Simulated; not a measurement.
Reaction: C4H6 (buta-1,2-diene, SMILES C(=C)=CC) → C3H3 (SMILES [CH]=C=C, doublet) + CH3 (SMILES [CH3], doublet) (the C-C bond breaks)
Each species at its own B3LYP-D3(BJ)/def2-TZVP minimum.

Total energies in hartree. Open shells are spin-unrestricted; no spin-orbit coupling. Correlated methods leave the cores frozen. No relativity. The UHF reference of C3H3 ([CH]=C=C, doublet) is spin-contaminated (<S^2> up to 0.21 over the pure value in the sets run).

```csv
species,HF/cc-pVTZ,CCSD(T)/cc-pVTZ,HF/cc-pVQZ,CCSD(T)/cc-pVQZ,CCSD(T)/cc-pVDZ,CCSDT(Q)/cc-pVDZ
"1: C4H6 (buta-1,2-diene, SMILES C(C)=C=C)",-154.95666,-155.67540,-154.96658,-155.72034,-155.51482,-155.51723
"2: C3H3 (SMILES [CH]=C=C, doublet)",-115.29335,-115.77806,-115.30065,-115.81044,-115.66330,-115.66591
"3: CH3 (SMILES [CH3], doublet)",-39.57748,-39.76098,-39.58026,-39.77245,-39.71583,-39.71634
```

**Question.** Work out the bond dissociation energy (enthalpy at 298 K, B3LYP-D3(BJ) rigid-rotor harmonic-oscillator terms) in kJ/mol: take Hartree-Fock from cc-pVQZ, extrapolate the CCSD(T) correlation energy as X^-3 (X = 3, 4), and add CCSDT(Q) - CCSD(T) in cc-pVDZ. The further terms named in the bracket sum to -0.01001 hartree. 1 hartree = 2625.5 kJ/mol.

**Answer.** 
Species 1: correlation (64·(-0.75376) - 27·(-0.71874))/37 = -0.77932; step -0.00241; E1 = -154.96658 + (-0.77932) + (-0.00241) = -155.74831
Species 2: correlation (64·(-0.50979) - 27·(-0.48471))/37 = -0.52809; step -0.00261; E2 = -115.30065 + (-0.52809) + (-0.00261) = -115.83135
Species 3: correlation (64·(-0.19219) - 27·(-0.18350))/37 = -0.19853; step -0.00051; E3 = -39.58026 + (-0.19853) + (-0.00051) = -39.77930
-1·E1 +1·E2 +1·E3 -0.01001 = 0.12765 hartree = 335.1 kJ/mol.
